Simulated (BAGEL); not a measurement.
# HF/6-31G (DC, density fitting with AutoAux) run of CH3BN− ([B(CN)H3]-)

What is the energy difference between two shapes of CH3BN− ([B(CN)H3]-) at HF/6-31G (DC, density fitting with AutoAux)? 

The results are computed with BAGEL 1.2.2.

4 further runs of the same task are left out: 2 that didn't finish, 2 set aside as unsound or not needed.

## Step 1: The molecule

CH3BN−: 6 atoms, total charge -1, spin state singlet. SMILES: `[H][B-]([H])([H])C#N`. Geometry: relaxed at GFN2-xTB.

Bond lengths: B1–C2 1.555 Å, C2–N3 1.159 Å, B1–H4 1.224 Å, B1–H5 1.225 Å, B1–H6 1.224 Å. Angles: B1–C2–N3 179.5°, C2–B1–H4 108.6°, C2–B1–H5 108.7°, C2–B1–H6 108.8°, H4–B1–H5 110.2°, H4–B1–H6 110.3°, H5–B1–H6 110.2°.

## Step 2: A single-point energy at HF/6-31G (DC, density fitting with AutoAux)

The input, calc.json:

```json
{ "bagel" : [

{
  "title" : "molecule",
  "basis" : "6-31g",
  "df_basis" : "6-31g-autoaux.json",
  "angstrom" : true,
  "finite_nucleus" : true,
  "geometry" : [
    { "atom" : "B", "xyz" : [      -0.008840,      -0.000890,      -0.515200 ] },
    { "atom" : "C", "xyz" : [       0.012590,       0.003010,       1.039770 ] },
    { "atom" : "N", "xyz" : [       0.037140,       0.002160,       2.198270 ] },
    { "atom" : "H", "xyz" : [       1.146410,       0.004020,      -0.920920 ] },
    { "atom" : "H", "xyz" : [      -0.598610,       1.000520,      -0.903260 ] },
    { "atom" : "H", "xyz" : [      -0.588700,      -1.008830,      -0.898660 ] }
  ]
},

{ "title" : "hf", "charge" : -1 },

{ "title" : "dhf", "charge" : -1, "gaunt" : false, "breit" : false, "thresh" : 1.0e-6 }

]}
```

The basis set 6-31G is read from a file made from the Basis Set Exchange's data (not shown).

On the command line:

```
$ BAGEL_NUM_THREADS=1 BAGEL calc.json > calc.out
```

Standard output:

```text
* using 1 threads per process

  ===============================================================
  ===============================================================

  *** Geometry ***

  { "atom" : "B", "xyz" : [     -0.016705,     -0.001682,     -0.973587 ] },
  { "atom" : "C", "xyz" : [      0.023792,      0.005688,      1.964881 ] },
  { "atom" : "N", "xyz" : [      0.070184,      0.004082,      4.154128 ] },
  { "atom" : "H", "xyz" : [      2.166401,      0.007597,     -1.740287 ] },
  { "atom" : "H", "xyz" : [     -1.131209,      1.890709,     -1.706914 ] },
  { "atom" : "H", "xyz" : [     -1.112482,     -1.906412,     -1.698221 ] },

  Number of auxiliary basis functions:      263

  Since a DF basis is specified, we compute 2- and 3-index integrals:
    o Being stored without compression. Storage requirement is 0.002 GB

  Number of basis functions:       33
  Number of electrons      :       21

    * METHOD: MOLECULE                             0.03

  *** RHF ***

  === Nuclear Repulsion ===
    51.0379906947

      * DIIS with orbital gradients will be used.

  === RHF iteration (6-31g) ===
      0       -118.59858735          0.02964234           0.00
      1       -118.66392500          0.02260507           0.00
      2       -118.70663850          0.00379066           0.00
      3       -118.70866109          0.00088843           0.00
      4       -118.70881217          0.00013516           0.00
      5       -118.70881820          0.00002754           0.00
      6       -118.70881841          0.00000632           0.00
      7       -118.70881842          0.00000129           0.00
      8       -118.70881842          0.00000024           0.00
      9       -118.70881842          0.00000015           0.00
     10       -118.70881842          0.00000006           0.00
     11       -118.70881842          0.00000001           0.00
     12       -118.70881842          0.00000001           0.00
    * SCF iteration converged.

    * Permanent dipole moment:
           (   -0.002468,    -0.001174,    -0.380372) a.u.

    * METHOD: HF                                   0.07

  *** Geometry (Relativistic) ***

  *** Dirac HF ***

  === Nuclear Repulsion ===
    51.0379906947

      * DIIS with orbital gradients will be used.

  === Dirac RHF iteration (6-31g, RKB) ===
      0       -118.76304463          0.00004896           0.32
imaginary part of energy is nonzero!! Perhaps Fock is not Hermite for some reasons 1.819361083e-12
      1       -118.76304399          0.00000575           0.32
      2       -118.76304405          0.00000517           0.33
      3       -118.76304413          0.00000111           0.33
      4       -118.76304415          0.00000037           0.35
    * SCF iteration converged.

    * Permanent dipole moment: Dirac Hartree-Fock
           (   -0.002483,    -0.001170,    -0.380674) a.u.

    * METHOD: DHF                                  2.14

  ===============================================================
```

Run time: 2.6 s. Hardware: 1 thread of Intel Xeon 6975P-C (Granite Rapids), shared host; peak memory 0.12 GiB.

## Step 3: The distorted shape at the same level

The input, calc.json:

```json
{ "bagel" : [

{
  "title" : "molecule",
  "basis" : "6-31g",
  "df_basis" : "6-31g-autoaux.json",
  "angstrom" : true,
  "finite_nucleus" : true,
  "geometry" : [
    { "atom" : "B", "xyz" : [      -0.013054,       0.018279,      -0.542718 ] },
    { "atom" : "C", "xyz" : [      -0.022002,       0.024810,       1.062475 ] },
    { "atom" : "N", "xyz" : [      -0.009042,       0.050788,       2.245670 ] },
    { "atom" : "H", "xyz" : [       1.131713,       0.004733,      -0.918367 ] },
    { "atom" : "H", "xyz" : [      -0.600477,       1.005851,      -0.920409 ] },
    { "atom" : "H", "xyz" : [      -0.634189,      -1.027839,      -0.874676 ] }
  ]
},

{ "title" : "hf", "charge" : -1 },

{ "title" : "dhf", "charge" : -1, "gaunt" : false, "breit" : false, "thresh" : 1.0e-6 }

]}
```

The basis set 6-31G is read from a file made from the Basis Set Exchange's data (not shown).

On the command line:

```
$ BAGEL_NUM_THREADS=1 BAGEL calc.json > calc.out
```

Standard output:

```text
* using 1 threads per process

  ===============================================================
  ===============================================================

  *** Geometry ***

  { "atom" : "B", "xyz" : [     -0.024668,      0.034542,     -1.025588 ] },
  { "atom" : "C", "xyz" : [     -0.041578,      0.046884,      2.007787 ] },
  { "atom" : "N", "xyz" : [     -0.017087,      0.095975,      4.243701 ] },
  { "atom" : "H", "xyz" : [      2.138628,      0.008944,     -1.735462 ] },
  { "atom" : "H", "xyz" : [     -1.134737,      1.900783,     -1.739321 ] },
  { "atom" : "H", "xyz" : [     -1.198444,     -1.942334,     -1.652898 ] },

  Number of auxiliary basis functions:      263

  Since a DF basis is specified, we compute 2- and 3-index integrals:
    o Being stored without compression. Storage requirement is 0.002 GB

  Number of basis functions:       33
  Number of electrons      :       21

    * METHOD: MOLECULE                             0.02

  *** RHF ***

  === Nuclear Repulsion ===
    50.0423202600

      * DIIS with orbital gradients will be used.

  === RHF iteration (6-31g) ===
      0       -118.59620706          0.03017108           0.00
      1       -118.65530618          0.02460002           0.00
      2       -118.70518231          0.00376528           0.00
      3       -118.70725475          0.00088948           0.00
      4       -118.70741227          0.00014810           0.00
      5       -118.70741942          0.00003163           0.00
      6       -118.70741971          0.00000741           0.00
      7       -118.70741972          0.00000172           0.00
      8       -118.70741973          0.00000060           0.00
      9       -118.70741973          0.00000038           0.00
     10       -118.70741973          0.00000026           0.00
     11       -118.70741973          0.00000008           0.00
     12       -118.70741973          0.00000002           0.00
     13       -118.70741973          0.00000001           0.00
    * SCF iteration converged.

    * Permanent dipole moment:
           (   -0.032120,    -0.045201,    -0.309925) a.u.

    * METHOD: HF                                   0.07

  *** Geometry (Relativistic) ***

  *** Dirac HF ***

  === Nuclear Repulsion ===
    50.0423202600

      * DIIS with orbital gradients will be used.

  === Dirac RHF iteration (6-31g, RKB) ===
      0       -118.76161067          0.00004897           0.31
imaginary part of energy is nonzero!! Perhaps Fock is not Hermite for some reasons 2.519853638e-12
      1       -118.76161003          0.00000604           0.46
      2       -118.76161010          0.00000564           0.50
imaginary part of energy is nonzero!! Perhaps Fock is not Hermite for some reasons 1.250991095e-12
      3       -118.76161019          0.00000119           0.47
imaginary part of energy is nonzero!! Perhaps Fock is not Hermite for some reasons 2.036863618e-12
      4       -118.76161021          0.00000042           0.35
    * SCF iteration converged.

    * Permanent dipole moment: Dirac Hartree-Fock
           (   -0.032162,    -0.045250,    -0.310120) a.u.

    * METHOD: DHF                                  2.54

  ===============================================================
```

It took 3 s on 1 thread of Intel Xeon 6975P-C (Granite Rapids), shared host; peak memory 0.12 GiB.

## Step 4: Summary of results

Level: HF/6-31G (DC, density fitting with AutoAux).

```
                              quantity          value
             first shape: total energy  -118.76304 Eh
         distorted shape: total energy  -118.76161 Eh
energy change with the atoms displaced       0.039 eV
```

**Reading.** With the atoms displaced the energy rises by 0.04 eV (0.9 kcal/mol). The first shape isn't relaxed at this level, so the change isn't measured from a minimum.
